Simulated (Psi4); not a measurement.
**C2H3Cl (SMILES C=CCl) at B3LYP/3-21G (sweep point 2)**

Aim: the vertical electron affinity of C2H3Cl at B3LYP/3-21G (sweep point 2), from 2 runs. Input form: a Python script.

The calculation is run with Psi4 1.11.

### 1 The structure to begin with

C2H3Cl has 6 atoms, charge 0, and is taken as a singlet. SMILES: `C=CCl`. The coordinates come from a PBE0-D4/def2-TZVP relaxation.

Bond lengths: C1–C2 1.320 Å, C2–Cl3 1.721 Å, C1–H4 1.083 Å, C1–H5 1.083 Å, C2–H6 1.083 Å. Angles: C1–C2–Cl3 123.5°, C1–C2–H6 123.6°, Cl3–C2–H6 112.9°, C2–C1–H4 122.1°, C2–C1–H5 119.4°, H4–C1–H5 118.4°.

### 2 The energy at B3LYP/3-21G (sweep point 2)

File job.py:

```python
import psi4

psi4.set_memory(1600000000)
psi4.set_num_threads(1)
psi4.core.set_output_file('c2h3cl.out', False)

geom = psi4.geometry("""
0 1
C     -0.461860     0.202020    -0.539180
C      0.378470    -0.011560     0.455830
Cl     0.897380    -1.579540     0.939640
H     -0.883050    -0.607730    -1.121290
H     -0.744690     1.217510    -0.788270
H      0.813760     0.779300     1.053260
units angstrom
symmetry c1
""")

options = {'puream': True, 'scf_type': 'pk', 'dft_radial_points': 99, 'dft_spherical_points': 590}
psi4.set_options(options)

E, wfn = psi4.energy("b3lyp/3-21G", return_wfn=True)
print('E =', round(E, 9))
for k, v in sorted(psi4.core.scalar_variables().items()):
    print(f'{k:45s} {v:18.10f}')
```

Run with:

```bash
$ python job.py
```

c2h3cl.out:

```text
[...]
  Running in c1 symmetry.
[...]
  Nuclear repulsion =   89.268856973997785
[...]
  Multiplicity = 1
[...]
  Nalpha       = 16
  Nbeta        = 16
[...]
    Number of basis functions: 37
[...]
   @RKS iter   1:  -535.43117554272737   -1.69687e-01   1.29619e-02 ADIIS/DIIS
[...]
   @RKS iter   8:  -535.55046544046991   -3.87888e-09   5.23107e-07 DIIS
[...]
    Orbital Energies [Eh]
    ---------------------
    Doubly Occupied:
       1A   -100.818438     2A    -10.191373     3A    -10.139022
       4A     -9.391278     5A     -7.164789     6A     -7.153186
       7A     -7.152627     8A     -0.890962     9A     -0.757690
      10A     -0.587017    11A     -0.497890    12A     -0.459365
      13A     -0.388791    14A     -0.373695    15A     -0.315130
      16A     -0.265353
[...]
  @RKS Final Energy:  -535.55046544046991
   => Energetics <=
    Nuclear Repulsion Energy =             89.2688569739977851
    One-Electron Energy =                -913.4742889433338178
    Two-Electron Energy =                 321.0101758491011879
    DFT Exchange-Correlation Energy =     -32.3552093202350903
    Empirical Dispersion Energy =           0.0000000000000000
    VV10 Nonlocal Energy =                  0.0000000000000000
    Total Energy =                       -535.5504654404699068
[...]
 Multipole Moments:
 ------------------------------------------------------------------------------------
     Multipole            Electronic (a.u.)      Nuclear  (a.u.)        Total (a.u.)
 ------------------------------------------------------------------------------------
 L = 1.  Multiply by 2.5417464519 to convert [e a0] to [Debye]
 Dipole X            :          2.2561817           -2.4890928           -0.2329111
 Dipole Y            :         -3.7294767            4.3255982            0.5961215
 Dipole Z            :          2.3844339           -2.6113827           -0.2269488
 Magnitude           :                                                    0.6790539
[...]
```

The script printed:

```text
E = -535.55046544
CURRENT ENERGY                                   -535.5504654405
CURRENT REFERENCE ENERGY                         -535.5504654405
DD SOLVATION ENERGY                                 0.0000000000
DFT FUNCTIONAL TOTAL ENERGY                      -535.5504654405
DFT TOTAL ENERGY                                 -535.5504654405
DFT VV10 ENERGY                                     0.0000000000
DFT XC ENERGY                                     -32.3552093202
GRID ELECTRONS ALPHA                               15.9999999685
GRID ELECTRONS BETA                                15.9999999685
GRID ELECTRONS TOTAL                               31.9999999371
NUCLEAR REPULSION ENERGY                           89.2688569740
ONE-ELECTRON ENERGY                              -913.4742889433
PCM POLARIZATION ENERGY                             0.0000000000
PE ENERGY                                           0.0000000000
SCF ITERATION ENERGY                             -535.5504654405
SCF ITERATIONS                                      8.0000000000
SCF TOTAL ENERGY                                 -535.5504654405
TWO-ELECTRON ENERGY                               321.0101758491
XC GRID RADIAL POINTS                              99.0000000000
XC GRID SPHERICAL POINTS                          590.0000000000
XC GRID TOTAL POINTS                           327908.0000000000
```

It took 7.5 s on 1 thread of Intel Xeon at 2.70GHz, shared host; peak memory 0.52 GiB.

### 3 The doublet anion at the same level

File c2h3cl.py:

```python
import psi4

psi4.set_memory(1600000000)
psi4.set_num_threads(1)
psi4.core.set_output_file('c2h3cl.out', False)

m = psi4.geometry("""
-1 2
C     -0.461860     0.202020    -0.539180
C      0.378470    -0.011560     0.455830
Cl     0.897380    -1.579540     0.939640
H     -0.883050    -0.607730    -1.121290
H     -0.744690     1.217510    -0.788270
H      0.813760     0.779300     1.053260
units angstrom
symmetry c1
""")

psi4.set_options(dict(reference='uks', puream=True, scf_type='pk', dft_radial_points=99, dft_spherical_points=590, maxiter=100))

energy_value, wavefunction = psi4.energy('b3lyp/3-21G', return_wfn=True)
print('E =', round(energy_value, 9))
for k, v in sorted(psi4.core.scalar_variables().items()):
    print(f'{k:45s} {v:18.10f}')
```

Run with:

```bash
$ python c2h3cl.py
```

c2h3cl.out:

```text
[...]
  Running in c1 symmetry.
[...]
  Nuclear repulsion =   89.268856973997785
[...]
  Multiplicity = 2
[...]
  Nalpha       = 17
  Nbeta        = 16
[...]
    Number of basis functions: 37
[...]
   @UKS iter   1:  -535.14085420386539    1.20634e-01   2.04394e-02 DIIS/ADIIS
[...]
   @UKS iter   9:  -535.44597297208907   -2.75668e-09   2.90984e-07 DIIS
[...]
   @S^2 Observed:                7.524253613E-01
[...]
    Orbital Energies [Eh]
    ---------------------
    Alpha Occupied:
       1A   -100.580412     2A     -9.861981     3A     -9.813990
       4A     -9.152314     5A     -6.924578     6A     -6.915274
       7A     -6.914942     8A     -0.633327     9A     -0.470132
      10A     -0.316225    11A     -0.223526    12A     -0.178384
      13A     -0.130925    14A     -0.120423    15A     -0.080828
      16A     -0.005365    17A      0.207571
    Alpha Virtual:
      18A      0.309025    19A      0.367354    20A      0.391001
      21A      0.488011    22A      0.605315    23A      0.738905
      24A      0.789828    25A      0.804710    26A      0.805026
[...]
  @UKS Final Energy:  -535.44597297208907
   => Energetics <=
    Nuclear Repulsion Energy =             89.2688569739977851
    One-Electron Energy =                -921.8457671099776007
    Two-Electron Energy =                 329.7733739755302054
    DFT Exchange-Correlation Energy =     -32.6424368116394135
    Empirical Dispersion Energy =           0.0000000000000000
    VV10 Nonlocal Energy =                  0.0000000000000000
    Total Energy =                       -535.4459729720890664
[...]
 Multipole Moments:
 ------------------------------------------------------------------------------------
     Multipole            Electronic (a.u.)      Nuclear  (a.u.)        Total (a.u.)
 ------------------------------------------------------------------------------------
 L = 1.  Multiply by 2.5417464519 to convert [e a0] to [Debye]
 Dipole X            :          3.0459957           -2.4890928            0.5569029
 Dipole Y            :         -5.0124590            4.3255982           -0.6868608
 Dipole Z            :          3.2211952           -2.6113827            0.6098126
 Magnitude           :                                                    1.0741462
[...]
```

Standard output:

```text
E = -535.445972972
CURRENT ENERGY                                   -535.4459729721
CURRENT REFERENCE ENERGY                         -535.4459729721
DD SOLVATION ENERGY                                 0.0000000000
DFT FUNCTIONAL TOTAL ENERGY                      -535.4459729721
DFT TOTAL ENERGY                                 -535.4459729721
DFT VV10 ENERGY                                     0.0000000000
DFT XC ENERGY                                     -32.6424368116
GRID ELECTRONS ALPHA                               16.9999999766
GRID ELECTRONS BETA                                15.9999999670
GRID ELECTRONS TOTAL                               32.9999999436
NUCLEAR REPULSION ENERGY                           89.2688569740
ONE-ELECTRON ENERGY                              -921.8457671100
PCM POLARIZATION ENERGY                             0.0000000000
PE ENERGY                                           0.0000000000
SCF ITERATION ENERGY                             -535.4459729721
SCF ITERATIONS                                      9.0000000000
SCF TOTAL ENERGY                                 -535.4459729721
TWO-ELECTRON ENERGY                               329.7733739755
XC GRID RADIAL POINTS                              99.0000000000
XC GRID SPHERICAL POINTS                          590.0000000000
XC GRID TOTAL POINTS                           327908.0000000000
```

Run time: 9.9 s. Hardware: 1 thread of Intel Xeon at 2.70GHz, shared host; peak memory 0.52 GiB.

### 4 Summary of results

Level: B3LYP/3-21G (sweep point 2).

| quantity | value |
| --- | --- |
| singlet C2H3Cl: total energy | -535.55047 Eh |
| singlet C2H3Cl: dipole moment | 1.73 D |
| singlet C2H3Cl: HOMO energy | -7.22 eV |
| singlet C2H3Cl: LUMO energy | 0.07 eV |
| singlet C2H3Cl: HOMO–LUMO gap | 7.29 eV |
| doublet anion: total energy | -535.44597 Eh |
| doublet anion: HOMO energy (highest over α and β) | 5.65 eV |
| doublet anion: LUMO energy (lowest over α and β) | 8.41 eV |
| doublet anion: ⟨S²⟩ | 0.752 |
| vertical electron affinity (to the doublet anion) | -2.843 eV |

The anion lies 2.84 eV (274 kJ/mol) above the neutral: the electron isn't bound at this level, and such a value depends on the basis. Without diffuse functions anions come out too high. The HOMO (doublet anion) lies at positive energy, 5.65 eV; only total energies tell whether the electron is bound.
